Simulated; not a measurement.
**C5H12 (neopentane) at PBE/6-31G(d) (spherical functions)**

What is the vertical ionisation energy of C5H12 (neopentane) at PBE/6-31G* (spherical functions)? 

Program for the calculation: unnamed code.

34 further runs of the same task are left out: 1 that didn't finish, 33 set aside as unsound or not needed. Runs told in other sessions of the task aren't counted.

### 1 The system as given

C5H12 has 17 atoms, charge 0, and is taken as a singlet. SMILES: `CC(C)(C)C`. The shape is that of a PBE0-D4/def2-TZVP optimisation.

Bond lengths: C1–C2 1.526 Å, C2–C3 1.526 Å, C2–C4 1.526 Å, C2–C5 1.526 Å, C1–H6 1.094 Å, C1–H7 1.094 Å, C1–H8 1.094 Å, C3–H9 1.094 Å, C3–H10 1.094 Å, C3–H11 1.094 Å, C4–H12 1.094 Å, C4–H13 1.094 Å, C4–H14 1.094 Å, C5–H15 1.094 Å, C5–H16 1.094 Å, C5–H17 1.094 Å. Some angles: C1–C2–C3 109.5°, C1–C2–C4 109.5°, C1–C2–C5 109.5°, C3–C2–C4 109.5°, C3–C2–C5 109.5°, C4–C2–C5 109.5°, C2–C1–H6 111.1°, C2–C1–H7 111.0°, C2–C1–H8 111.0°, C2–C3–H9 111.0°.

### 2 A single-point energy at PBE/6-31G(d) (spherical functions)

molecule.yaml reads:

```yaml
crystal:
  periodic: [false, false, false]
  atoms:
    - symbol: C
      position_ang: [-0.374850, 0.301000, -1.448340]
    - symbol: C
      position_ang: [0.000010, 0.000010, 0.000010]
    - symbol: C
      position_ang: [1.416690, 0.497480, 0.272700]
    - symbol: C
      position_ang: [-0.065370, -1.505630, 0.240090]
    - symbol: C
      position_ang: [-0.976470, 0.707160, 0.935560]
    - symbol: H
      position_ang: [-0.335080, 1.375390, -1.649300]
    - symbol: H
      position_ang: [0.309310, -0.195420, -2.142440]
    - symbol: H
      position_ang: [-1.388230, -0.044570, -1.671780]
    - symbol: H
      position_ang: [1.712660, 0.293430, 1.305680]
    - symbol: H
      position_ang: [1.492470, 1.576250, 0.109120]
    - symbol: H
      position_ang: [2.138940, 0.006940, -0.386100]
    - symbol: H
      position_ang: [0.198330, -1.750550, 1.272920]
    - symbol: H
      position_ang: [0.626640, -2.038770, -0.418060]
    - symbol: H
      position_ang: [-1.071600, -1.890270, 0.050780]
    - symbol: H
      position_ang: [-0.730840, 0.508630, 1.982710]
    - symbol: H
      position_ang: [-2.001950, 0.368790, 0.761790]
    - symbol: H
      position_ang: [-0.950670, 1.790140, 0.784670]
basis:
  gaussian: {orbitals: 6-31G_st_-spherical.json}
output: {orbitals: {seedname: orbitals}}
hamiltonian: {xc: pbe}
accuracy: high
```

The basis set 6-31G* is read from a file made from the Basis Set Exchange's data (not shown).

The run is started by

```bash
$ dft run molecule.yaml --threads 1 --pin off --max-ram 3480MiB --events-out events.jsonl --progress --plain --runs-dir runs
```

Standard output:

```text
Warning: RAYON_NUM_THREADS=1 ignored (pool sized by the plan → 1); use --threads N
Functional definition: PBE
  name "PBE"
  parameter kappa = 0.804
  parameter beta = 0.06672455060314922
  exchange = pbe_x(kappa = kappa, mu = beta*pi^2/3)
  correlation = pbe_c(beta = beta)
2487 factors; integrals over basis functions are off by at most 3.3e-9 eV
mean field evaluation 1: about -5359.0420 eV, gradient 7.5e1 eV
mean field evaluation 2: about -5340.7011 eV, gradient 1.1e2 eV
mean field evaluation 4: about -5373.2233 eV, gradient 5.7e0 eV
mean field evaluation 8: about -5373.2724 eV, gradient 4.7e-2 eV
mean field evaluation 16: about -5373.2724 eV, gradient 1.8e-7 eV
mean field -5373.27236354 eV, -197.4641172251 hartree, gradient 4.9e-8 eV, S^2 0.000000; 0 other end points of the search recorded, 0 dependent functions left out
reference -5373.27236619 eV, -197.4641173226 hartree; 21, 21 occupied and 73, 73 virtual orbitals, 2487 factors
Total energy: -5373.27236619 eV, -197.4641173226 hartree
```

Wall time 11 s (1 thread of Arm Neoverse V2, shared host); peak memory 0.3 GiB.

### 3 The doublet cation, same level

Edit molecule.yaml of step 2 so:

```diff
@@ -38,5 +38,12 @@
 basis:
-  gaussian: {orbitals: 6-31G_st_-spherical.json}
-output: {orbitals: {seedname: orbitals}}
-hamiltonian: {xc: pbe}
+  gaussian:
+    orbitals: 6-31G_st_-spherical.json
+total_charge: 1
+magnetization:
+  spin_polarized: true
+  initial_magnetization: 1
+hamiltonian:
+  xc: {name: PBE}
 accuracy: high
+output:
+  orbitals: {seedname: orbitals}
```

The basis set 6-31G* is read from a file made from the Basis Set Exchange's data (not shown).

The run is started by

```bash
$ dft run molecule.yaml --threads 1 --pin off --max-ram 3480MiB --events-out events.jsonl --progress --plain --runs-dir runs
```

Standard output, shortened:

```text
Warning: RAYON_NUM_THREADS=1 ignored (pool sized by the plan → 1); use --threads N
Functional definition: PBE
  name "PBE"
[...]
2487 factors; integrals over basis functions are off by at most 3.3e-9 eV
[...]
mean field -5362.87799226 eV, -197.0821311263 hartree, gradient 3.0e-8 eV, S^2 0.750847; 12 other end points of the search recorded, 0 dependent functions left out
reference -5362.87799482 eV, -197.0821312202 hartree; 21, 20 occupied and 73, 74 virtual orbitals, 2487 factors
Total energy: -5362.87799482 eV, -197.0821312202 hartree
```

It took 69 s on 1 thread of Arm Neoverse V2, shared host; peak memory 0.41 GiB.

### 4 Results

At PBE/6-31G* (spherical functions):

```
                                          quantity          value
                       singlet C5H12: total energy  -197.46412 Eh
                        singlet C5H12: HOMO energy       -7.39 eV
                        singlet C5H12: LUMO energy        1.48 eV
                      singlet C5H12: HOMO–LUMO gap        8.87 eV
                      doublet cation: total energy  -197.08213 Eh
doublet cation: HOMO energy (highest over α and β)      -13.51 eV
 doublet cation: LUMO energy (lowest over α and β)      -13.39 eV
                              doublet cation: ⟨S²⟩          0.751
vertical ionisation energy (to the doublet cation)      10.394 eV
```

What this shows: The vertical ionisation energy comes to 10.39 eV (1003 kJ/mol). −ε(HOMO) before ionisation, 7.39 eV, is 3.00 eV below this ionisation energy.
